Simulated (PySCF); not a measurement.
PySCF input:

```python
from pyscf import gto, scf, dft

mol = gto.M(
    atom='''
    C     0.05391172    0.80080368   -0.10182354
    N    -0.07202677   -0.70518643   -0.08531619
    H     0.20860883   -1.14742715    0.80112789
    H    -1.05121284   -0.94323814   -0.19400284
    H    -0.09433519    1.20392142    0.92877463
    H     1.11765621    1.01822688   -0.32774514
    ''',
    basis='def2-tzvpd',
    charge=-1,
    spin=0,
    verbose=4,
)

mf = dft.RKS(mol, xc='tpssh').density_fit(auxbasis='def2-universal-jkfit')
mf.grids.level = 3
mf.conv_tol = 1e-9
mf.max_cycle = 100
mf.max_memory = 1500
mf.kernel()
if not mf.converged:
    mf = mf.newton()
    mf.kernel(mf.make_rdm1())
mf.analyze()
```

Question: Which total energy does the run end on?

Answer: -95.21502 Eh (TPSSh/def2-TZVPD).

It need not be the lowest isomer of its formula. Whether it binds its extra electron was not tested at this geometry.
